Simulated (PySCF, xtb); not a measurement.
acetic acid cation (C₂H₄O₂), SMILES CC(=O)O (connectivity only; charge and spin as stated), charge +1, multiplicity 2.

Geometry: PBE0-D3(BJ)/def2-SVP. The multiplicity is an assumed one; other spin states were not compared. One conformer was computed; it need not be the lowest.

These are PySCF with IEF-PCM-M06-2X/def2-SVP values and carry that method's errors.

The values are the electrostatic part of the solvation free energy, E(continuum) − E(gas) at the gas-phase geometry, in a cavity of scaled van der Waals radii (PySCF's table); cavitation and dispersion terms are not included.

| solvent | ε | ΔG(elec) (kcal/mol) |
|---|---|---|
| water | 78.36 | -67.7 |
| chloroform | 4.71 | -53.6 |
| 2-propanol | 19.26 | -64.9 |

For comparison, GFN2-xTB/ALPB(water) (xtb, at the GFN2-xTB geometry, all terms of that model) gives -71.3 kcal/mol.
